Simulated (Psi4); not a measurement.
# SiHF (SMILES F[SiH]) at HF/aug-cc-pVTZ

What is the vertical ionisation energy of SiHF at HF/aug-cc-pVTZ? 

Program for the calculation: Psi4 1.11.

## (1) The molecule

SiHF has 3 atoms, charge 0, and is taken as a singlet. As SMILES, `F[SiH]`. The coordinates come from a PBE0-D4/def2-TZVP relaxation.

Bond lengths: F1–Si2 1.612 Å, Si2–H3 1.541 Å. Angles: F1–Si2–H3 96.3°.

## (2) A single-point energy at HF/aug-cc-pVTZ

calc.dat reads:

```
memory 1600 MB

molecule {
  0 1
  F     -1.090200     0.024400    -0.602300
  Si     0.186800     0.629400     0.173800
  H      0.892400    -0.718600     0.415300
  symmetry c1
}

set reference rhf
set puream true
set scf_type pk

energy_value = energy('scf/aug-cc-pVTZ')
```

Command:

```console
$ psi4 -i calc.dat -o calc.out -n 1
```

calc.out:

```text
[...]
  Running in c1 symmetry.
[...]
  Nuclear repulsion =   48.194575348987868
[...]
  Multiplicity = 1
[...]
  Nalpha       = 12
  Nbeta        = 12
[...]
    Number of basis functions: 119
[...]
   @RHF iter   1:  -388.97095582882287   -7.45881e-01   2.72560e-03 DIIS/ADIIS
[...]
   @RHF iter   7:  -389.00781001726563   -3.64698e-08   3.04195e-07 DIIS
[...]
    Orbital Energies [Eh]
    ---------------------
    Doubly Occupied:
       1A    -68.840315     2A    -26.293879     3A     -6.181491
       4A     -4.283882     5A     -4.283646     6A     -4.281848
       7A     -1.591213     8A     -0.761116     9A     -0.675532
      10A     -0.659883    11A     -0.566032    12A     -0.352093
[...]
  @RHF Final Energy:  -389.00781001726563
   => Energetics <=
    Nuclear Repulsion Energy =             48.1945753489878683
    One-Electron Energy =                -636.8629205310589896
    Two-Electron Energy =                 199.6605351648054523
    Total Energy =                       -389.0078100172656832
[...]
 Multipole Moments:
 ------------------------------------------------------------------------------------
     Multipole            Electronic (a.u.)      Nuclear  (a.u.)        Total (a.u.)
 ------------------------------------------------------------------------------------
 L = 1.  Multiply by 2.5417464519 to convert [e a0] to [Debye]
 Dipole X            :         -1.6717932            2.1060013            0.4342082
 Dipole Y            :          0.7318600           -0.6919729            0.0398870
 Dipole Z            :          0.0000000            0.0000000            0.0000000
 Magnitude           :                                                    0.4360364
[...]
```

Run time: 6 s. Hardware: 1 thread of Intel Xeon at 2.60GHz (Ice Lake), shared host; peak memory 0.78 GiB.

## (3) The doublet cation at the same level

calc.in reads:

```
memory 1.6 GB

molecule geom {
  1 2
  F     -1.090200     0.024400    -0.602300
  Si     0.186800     0.629400     0.173800
  H      0.892400    -0.718600     0.415300
  symmetry c1
}

set {
  basis     aug-cc-pVTZ
  reference uhf
  puream    true
  scf_type  pk
  maxiter   100
}

e, wfn = energy('scf', return_wfn=True)
print_variables()
```

Command:

```console
$ psi4 calc.in calc.out -n 1
```

calc.out:

```text
[...]
  Running in c1 symmetry.
[...]
  Nuclear repulsion =   48.194575348987868
[...]
  Multiplicity = 2
[...]
  Nalpha       = 12
  Nbeta        = 11
[...]
    Number of basis functions: 119
[...]
   @UHF iter   1:  -388.61324863208665   -3.88173e-01   2.99371e-03 ADIIS/DIIS
[...]
   @UHF iter  10:  -388.68580687984149   -4.47798e-08   3.78598e-07 DIIS
[...]
   @S^2 Observed:                7.765735721E-01
[...]
    Orbital Energies [Eh]
    ---------------------
    Alpha Occupied:
       1A    -69.199429     2A    -26.562308     3A     -6.535680
       4A     -4.642656     5A     -4.636860     6A     -4.633845
       7A     -1.852032     8A     -1.039566     9A     -0.942387
      10A     -0.913306    11A     -0.877847    12A     -0.724221
    Alpha Virtual:
      13A     -0.256269    14A     -0.156292    15A     -0.109123
      16A     -0.089308    17A     -0.074272    18A     -0.068260
      19A     -0.045194    20A     -0.044127    21A     -0.018226
      22A     -0.007145    23A     -0.006262    24A      0.004356
      25A      0.067877    26A      0.081686    27A      0.109174
[...]
  @UHF Final Energy:  -388.68580687984149
   => Energetics <=
    Nuclear Repulsion Energy =             48.1945753489878683
    One-Electron Energy =                -629.5521038817956878
    Two-Electron Energy =                 192.6717216529663119
    Total Energy =                       -388.6858068798414934
  UHF NO Occupations:
  HONO-2 :   10  A 1.9995756
  HONO-1 :   11  A 1.9871381
  HONO-0 :   12  A 1.0000000
  LUNO+0 :   13  A 0.0128619
  LUNO+1 :   14  A 0.0004244
[...]
 Multipole Moments:
 ------------------------------------------------------------------------------------
     Multipole            Electronic (a.u.)      Nuclear  (a.u.)        Total (a.u.)
 ------------------------------------------------------------------------------------
 L = 1.  Multiply by 2.5417464519 to convert [e a0] to [Debye]
 Dipole X            :         -0.3552405            2.1060013            1.7507609
 Dipole Y            :          1.3285748           -0.6919729            0.6366019
 Dipole Z            :         -0.0000000            0.0000000           -0.0000000
 Magnitude           :                                                    1.8629078
[...]
```

Wall time 7.2 s (1 thread of Intel Xeon at 2.60GHz (Ice Lake), shared host); peak memory 0.78 GiB.

## (4) What came out

Level: HF/aug-cc-pVTZ.

| quantity | value |
| --- | --- |
| singlet SiHF: total energy | -389.00781 Eh |
| singlet SiHF: dipole moment | 1.11 D |
| singlet SiHF: HOMO energy | -9.58 eV |
| singlet SiHF: LUMO energy | 0.19 eV |
| singlet SiHF: HOMO–LUMO gap | 9.77 eV |
| doublet cation: total energy | -388.68581 Eh |
| doublet cation: HOMO energy (highest over α and β) | -19.71 eV |
| doublet cation: LUMO energy (lowest over α and β) | -8.05 eV |
| doublet cation: ⟨S²⟩ | 0.777 |
| vertical ionisation energy (to the doublet cation) | 8.762 eV |

In words: Removing an electron at fixed nuclei costs 8.76 eV (845 kJ/mol). −ε(HOMO) before ionisation, 9.58 eV, is 0.82 eV above this ionisation energy.
